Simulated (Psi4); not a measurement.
# Si2H6 (disilane) at r2SCAN/6-311+G(d,p) (sweep point 8)

What is the vertical electron affinity of Si2H6 (disilane) at r2SCAN/6-311+G** (sweep point 8)? 

The results are computed with Psi4 1.11.

4 further runs of the same task are left out: 4 set aside as unsound or not needed.

## (1) The system as given

Si2H6: 8 atoms, total charge 0, spin state singlet. SMILES: `[SiH3][SiH3]`. The shape is that of a PBE0-D4/def2-TZVP optimisation.

Bond lengths: Si1–Si2 2.338 Å, Si1–H3 1.488 Å, Si1–H4 1.488 Å, Si1–H5 1.488 Å, Si2–H6 1.488 Å, Si2–H7 1.488 Å, Si2–H8 1.488 Å. Some angles: Si1–Si2–H6 110.3°, Si1–Si2–H7 110.3°, Si1–Si2–H8 110.3°, Si2–Si1–H3 110.3°, Si2–Si1–H4 110.3°, Si2–Si1–H5 110.3°, H6–Si2–H7 108.7°, H6–Si2–H8 108.7°, H7–Si2–H8 108.7°, H3–Si1–H4 108.7°.

## (2) A single-point energy at r2SCAN/6-311+G(d,p) (sweep point 8)

Input file calc.inp:

```
memory 1600 mb

molecule {
  0 1
  Si    -0.64345175     0.92634375    -1.89898578
  Si     0.68691545    -0.95317786     1.87271859
  H      1.57584262     1.79183831    -3.39186942
  H     -2.10307620    -0.91443847    -3.44289203
  H     -2.28278916     3.14469324    -1.35663438
  H      2.15239806     0.88552566     3.41341230
  H      2.32077265    -3.17568475     1.33036719
  H     -1.53256789    -1.81262530     3.36862579
  units au
  symmetry c1
}

set globals {
  basis 6-311+G**
  puream true
  scf_type pk
  dft_radial_points 250
  dft_spherical_points 1202
}

e_tot, wfn = energy('r2scan', return_wfn=True)
```

Launch:

```sh
$ psi4 -i calc.inp -o calc.out -n 1
```

calc.out (excerpt; [...] marks lines left out):

```text
[...]
  Running in c1 symmetry.
[...]
  Nuclear repulsion =   90.773081169321117
[...]
  Multiplicity = 1
[...]
  Nalpha       = 17
  Nbeta        = 17
[...]
    Number of basis functions: 96
[...]
   @RKS iter   1:  -582.42802850452017   -3.87518e-01   5.22443e-03 DIIS/ADIIS
[...]
   @RKS iter   6:  -582.52503876502863   -1.52624e-07   7.56817e-07 DIIS
[...]
    Orbital Energies [Eh]
    ---------------------
    Doubly Occupied:
       1A    -65.809893     2A    -65.809890     3A     -5.198462
       4A     -5.198410     5A     -3.540281     6A     -3.539743
       7A     -3.539743     8A     -3.539689     9A     -3.539689
      10A     -3.539635    11A     -0.537817    12A     -0.475679
      13A     -0.340658    14A     -0.340652    15A     -0.316076
      16A     -0.316069    17A     -0.278403
[...]
  @RKS Final Energy:  -582.52503876502863
   => Energetics <=
    Nuclear Repulsion Energy =             90.7730811693211166
    One-Electron Energy =                -986.8258706305578016
    Two-Electron Energy =                 357.5122694053644636
    DFT Exchange-Correlation Energy =     -43.9845187091563830
    Empirical Dispersion Energy =           0.0000000000000000
    VV10 Nonlocal Energy =                  0.0000000000000000
    Total Energy =                       -582.5250387650286257
[...]
 Multipole Moments:
 ------------------------------------------------------------------------------------
     Multipole            Electronic (a.u.)      Nuclear  (a.u.)        Total (a.u.)
 ------------------------------------------------------------------------------------
 L = 1.  Multiply by 2.5417464519 to convert [e a0] to [Debye]
 Dipole X            :         -0.0001243            0.0000845           -0.0000398
 Dipole Y            :          0.0001275           -0.0000845            0.0000429
 Dipole Z            :          0.0001319           -0.0000845            0.0000473
 Magnitude           :                                                    0.0000753
[...]
```

Run time: 66 s. Hardware: 1 thread of Intel Xeon 6975P-C (Granite Rapids), shared host; peak memory 1.1 GiB.

## (3) The doublet anion

Input file h6si2.dat:

```
memory 1.6 GB

molecule {
  -1 2
  Si    -0.64345175     0.92634375    -1.89898578
  Si     0.68691545    -0.95317786     1.87271859
  H      1.57584262     1.79183831    -3.39186942
  H     -2.10307620    -0.91443847    -3.44289203
  H     -2.28278916     3.14469324    -1.35663438
  H      2.15239806     0.88552566     3.41341230
  H      2.32077265    -3.17568475     1.33036719
  H     -1.53256789    -1.81262530     3.36862579
  units au
  symmetry c1
}

set {
  reference            uks
  puream               true
  scf_type             pk
  dft_radial_points    250
  dft_spherical_points 1202
  maxiter              100
}

e_tot = energy("r2scan/6-311+G**")
print_variables()
```

Launch:

```sh
$ psi4 -i h6si2.dat -o h6si2.out -n 1
```

h6si2.out (excerpt; [...] marks lines left out):

```text
[...]
  Running in c1 symmetry.
[...]
  Nuclear repulsion =   90.773081169321117
[...]
  Multiplicity = 2
[...]
  Nalpha       = 18
  Nbeta        = 17
[...]
    Number of basis functions: 96
[...]
   @UKS iter   1:  -582.24502141999369   -2.04511e-01   6.27262e-03 ADIIS/DIIS
[...]
   @UKS iter  10:  -582.49096672391204   -1.11211e-08   2.52706e-07 DIIS
[...]
   @S^2 Observed:                7.506594646E-01
[...]
    Orbital Energies [Eh]
    ---------------------
    Alpha Occupied:
       1A    -65.669988     2A    -65.669985     3A     -5.058972
       4A     -5.058921     5A     -3.400905     6A     -3.400309
       7A     -3.400309     8A     -3.400255     9A     -3.400254
      10A     -3.400253    11A     -0.403886    12A     -0.340700
      13A     -0.208117    14A     -0.208112    15A     -0.183057
      16A     -0.183051    17A     -0.142319    18A      0.078488
    Alpha Virtual:
      19A      0.097616    20A      0.123229    21A      0.123234
      22A      0.125042    23A      0.138538    24A      0.138544
      25A      0.145077    26A      0.145080    27A      0.162714
[...]
  @UKS Final Energy:  -582.49096672391204
   => Energetics <=
    Nuclear Repulsion Energy =             90.7730811693211166
    One-Electron Energy =                -991.4517089425929726
    Two-Electron Energy =                 362.2765578469486627
    DFT Exchange-Correlation Energy =     -44.0888967975888377
    Empirical Dispersion Energy =           0.0000000000000000
    VV10 Nonlocal Energy =                  0.0000000000000000
    Total Energy =                       -582.4909667239120381
[...]
 Multipole Moments:
 ------------------------------------------------------------------------------------
     Multipole            Electronic (a.u.)      Nuclear  (a.u.)        Total (a.u.)
 ------------------------------------------------------------------------------------
 L = 1.  Multiply by 2.5417464519 to convert [e a0] to [Debye]
 Dipole X            :         -0.0001127            0.0000845           -0.0000281
 Dipole Y            :          0.0000941           -0.0000845            0.0000095
 Dipole Z            :          0.0000940           -0.0000845            0.0000095
 Magnitude           :                                                    0.0000312
[...]
```

Run time: 2.5 min. Hardware: 1 thread of Intel Xeon 6975P-C (Granite Rapids), shared host; peak memory 1.1 GiB.

## (4) Outcome

Level: r2SCAN/6-311+G** (sweep point 8).

```
                                         quantity          value
                      singlet Si2H6: total energy  -582.52504 Eh
                     singlet Si2H6: dipole moment         0.00 D
                       singlet Si2H6: HOMO energy       -7.58 eV
                       singlet Si2H6: LUMO energy       -0.10 eV
                     singlet Si2H6: HOMO–LUMO gap        7.48 eV
                      doublet anion: total energy  -582.49097 Eh
doublet anion: HOMO energy (highest over α and β)        2.14 eV
 doublet anion: LUMO energy (lowest over α and β)        2.66 eV
                              doublet anion: ⟨S²⟩          0.751
vertical electron affinity (to the doublet anion)      -0.927 eV
```

What this shows: The anion lies 0.93 eV (21.4 kcal/mol) above the neutral: the electron isn't bound at this level, and such a value depends on the basis. The HOMO (doublet anion) lies at positive energy, 2.14 eV, as semi-local functionals often give for anions; only total energies tell whether the electron is bound.
